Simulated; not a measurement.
AlBH4O (`O[BH][AlH2]`). Total charge 0; spin multiplicity 1.

Z-matrix (Å, degrees):
```
B
Al 1 2.147
O 1 1.358 2 119.1
H 1 1.212 2 123.6 3 -180.0
H 2 1.595 1 121.6 3 91.6
H 2 1.595 1 121.6 3 -90.9
H 3 0.962 1 113.8 2 -180.0
```

(1) List the harmonic frequencies (cm⁻¹, unscaled) at PBE0-D4/def2-TZVP. (An estimate is asked.)

(2) Is this a minimum?

(3) Give the ideal-gas thermochemistry at 298.15 K and 1 bar (rigid rotor, harmonic oscillator; point group Cs, symmetry number 1).

Answers

(1) Computed: 105, 191, 321, 485, 597, 608, 784, 881, 991, 1186, 1330, 1888, 1890, 2483, 3833.

(2) Yes, all 15 modes are real.

(3) Zero-point energy 105.1 kJ/mol; H(298) − E = 121.5 kJ/mol; entropy 296.3 J/(mol·K), of which translation 159.5, rotation 99.1, vibration 37.7; G(298) − E = 33.2 kJ/mol.

Wall-clock times of runs on this molecule (7 atoms): PBE0-D4/def2-TZVP relaxation, 6 s; PBE0-D4/def2-TZVP vibrational analysis, 17 s. They ran on 2 threads of AMD EPYC 9R45. The hosts were shared, and the program was a development build.
